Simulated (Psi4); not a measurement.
**Na2 (SMILES [Na][Na]) at CCSD/def2-TZVP**

Aim: the vertical electron affinity of Na2 at CCSD/def2-TZVP, from 2 runs. 

The results are computed with Psi4 1.11.

7 further runs of the same task are left out: 7 that didn't finish.

## Step 1: The molecule

Na2: 2 atoms, total charge 0, spin state singlet. As SMILES, `[Na][Na]`. The shape comes from GFN2-xTB, which is rough for such elements, and wasn't checked as a minimum.

Bond lengths: Na1–Na2 2.737 Å.

## Step 2: A single-point energy at CCSD/def2-TZVP

na2.xyz

```xyz
2
Na2
Na     0.000000     0.000000     0.000000
Na     0.000000     0.000000     2.736820
```

na2.py

```python
import psi4

psi4.set_memory(1600000000)
psi4.set_num_threads(1)
psi4.core.set_output_file('na2.out', False)

with open('na2.xyz') as f:
    atoms = ''.join(f.readlines()[2:])
m = psi4.geometry('0 1\n' + atoms + '')

options = {'basis': 'def2-TZVP', 'scf_type': 'pk', 'freeze_core': True}
psi4.set_options(options)

result = psi4.energy('ccsd', molecule=m)
print('E =', round(result, 9))
```

Launch:

```sh
$ python na2.py
```

na2.out:

```text
[...]
  Running in d2h symmetry.
[...]
  Nuclear repulsion =   23.395927569613637
[...]
  Multiplicity = 1
[...]
  Nalpha       = 11
  Nbeta        = 11
[...]
    Number of basis functions: 64
[...]
   @RHF iter   1:  -323.69479164461637   -1.76290e-01   3.31826e-03 ADIIS/DIIS
[...]
   @RHF iter   9:  -323.69790218489055   -1.81899e-12   1.75451e-09 DIIS
[...]
    Orbital Energies [Eh]
    ---------------------
    Doubly Occupied:
       1B1u  -40.464068     1Ag   -40.464068     2Ag    -2.786171
       2B1u   -2.785680     3Ag    -1.509682     1B2u   -1.506103
       1B3u   -1.506103     1B3g   -1.505356     1B2g   -1.505356
       3B1u   -1.504458     4Ag    -0.171837
[...]
  @RHF Final Energy:  -323.69790218489055
   => Energetics <=
    Nuclear Repulsion Energy =             23.3959275696136366
    One-Electron Energy =                -502.7698970637835600
    Two-Electron Energy =                 155.6760673092792899
    Total Energy =                       -323.6979021848906086
[...]
 Multipole Moments:
 ------------------------------------------------------------------------------------
     Multipole            Electronic (a.u.)      Nuclear  (a.u.)        Total (a.u.)
 ------------------------------------------------------------------------------------
 L = 1.  Multiply by 2.5417464519 to convert [e a0] to [Debye]
 Dipole X            :          0.0000000            0.0000000            0.0000000
 Dipole Y            :          0.0000000            0.0000000            0.0000000
 Dipole Z            :          0.0000000            0.0000000            0.0000000
 Magnitude           :                                                    0.0000000
[...]
      * MP2 total energy                      = -323.715767417483505
[...]
      * CCSD total energy                     = -323.724796599529611
```

On the terminal:

```text
E = -323.7247966
```

Run time: 3 s. Hardware: 1 thread of AMD EPYC 9R45 (Zen 5), shared host; peak memory 0.22 GiB.

## Step 3: The doublet anion

job.dat

```
memory 1600 mb

molecule system {
  -1 2
  Na
  Na 1 R2

  R2 = 2.73682
}

set basis def2-TZVP
set reference uhf
set scf_type pk
set freeze_core true

e_tot, wfn = energy("ccsd", return_wfn=True)
print_variables()
```

Launch:

```sh
$ psi4 -i job.dat -o job.out -n 1
```

job.out:

```text
[...]
  Running in d2h symmetry.
[...]
  Nuclear repulsion =   23.395927569613637
[...]
  Multiplicity = 2
[...]
  Nalpha       = 12
  Nbeta        = 11
[...]
    Number of basis functions: 64
[...]
   @UHF iter   1:  -323.68170782568643   -1.63206e-01   3.63712e-03 ADIIS/DIIS
[...]
   @UHF iter  13:  -323.70171712372348   -6.82121e-12   4.79261e-09 DIIS
[...]
   @S^2 Observed:                1.015135162E+00
[...]
    Orbital Energies [Eh]
    ---------------------
    Alpha Occupied:
       1B1u  -40.331537     1Ag   -40.331537     2Ag    -2.653920
       2B1u   -2.653413     3Ag    -1.377200     1B3u   -1.374187
       1B2u   -1.374187     1B2g   -1.373546     1B3g   -1.373546
       3B1u   -1.372018     4Ag    -0.055603     4B1u   -0.015806
    Alpha Virtual:
       2B3u    0.141117     2B2u    0.141117     5Ag     0.159731
       5B1u    0.169071     2B3g    0.169817     2B2g    0.169817
       6Ag     0.192954     6B1u    0.275227     3B3u    0.338087
       3B2u    0.338087     7Ag     0.350807     8Ag     0.382941
       1B1g    0.382941     3B2g    0.388707     3B3g    0.388707
[...]
  @UHF Final Energy:  -323.70171712372348
   => Energetics <=
    Nuclear Repulsion Energy =             23.3959275696136366
    One-Electron Energy =                -505.6231008181508741
    Two-Electron Energy =                 158.5254561248137577
    Total Energy =                       -323.7017171237234834
  UHF NO Occupations:
  HONO-2 :    3B1u 1.9999966
  HONO-1 :    4 Ag 1.8572590
[...]
 Multipole Moments:
 ------------------------------------------------------------------------------------
     Multipole            Electronic (a.u.)      Nuclear  (a.u.)        Total (a.u.)
 ------------------------------------------------------------------------------------
 L = 1.  Multiply by 2.5417464519 to convert [e a0] to [Debye]
 Dipole X            :          0.0000000            0.0000000            0.0000000
 Dipole Y            :          0.0000000            0.0000000            0.0000000
 Dipole Z            :          0.0000000            0.0000000            0.0000000
 Magnitude           :                                                    0.0000000
[...]
      * MP2 total energy                      = -323.717899771822033
[...]
      * CCSD total energy                     = -323.731945166622779
[...]
```

Wall time 3.9 s (1 thread of AMD EPYC 9R45 (Zen 5), shared host); peak memory 0.22 GiB.

## Step 4: What came out

At CCSD/def2-TZVP, 10 core orbitals frozen:

| quantity | value |
| --- | --- |
| singlet Na2: total energy | -323.72480 Eh |
| singlet Na2: HOMO energy (Hartree–Fock orbitals) | -4.68 eV |
| singlet Na2: LUMO energy (Hartree–Fock orbitals) | 0.22 eV |
| singlet Na2: HOMO–LUMO gap (Hartree–Fock orbitals) | 4.90 eV |
| singlet Na2: correlation energy (10 core orbitals frozen) | -26.9 mEh |
| singlet Na2: T1 diagnostic | 0.015 |
| doublet anion: total energy | -323.73195 Eh |
| doublet anion: HOMO energy (Hartree–Fock orbitals) (highest over α and β) | -0.43 eV |
| doublet anion: LUMO energy (Hartree–Fock orbitals) (lowest over α and β) | 3.59 eV |
| doublet anion: correlation energy (10 core orbitals frozen) | -30.2 mEh |
| doublet anion: ⟨S²⟩ of the reference determinant | 1.015 |
| doublet anion: T1 diagnostic | 0.137 |
| vertical electron affinity (to the doublet anion) | 0.195 eV |

**Reading.** At fixed nuclei the extra electron is bound by 0.19 eV (18.8 kJ/mol). The basis has no diffuse functions, so the error can be as large as this value. ⟨S²⟩ (doublet anion) is 1.02 where a pure doublet has 0.75: the reference is spin-contaminated. The T1 diagnostic (doublet anion) of 0.137 is above the customary mark for such species, so a single reference may not serve.
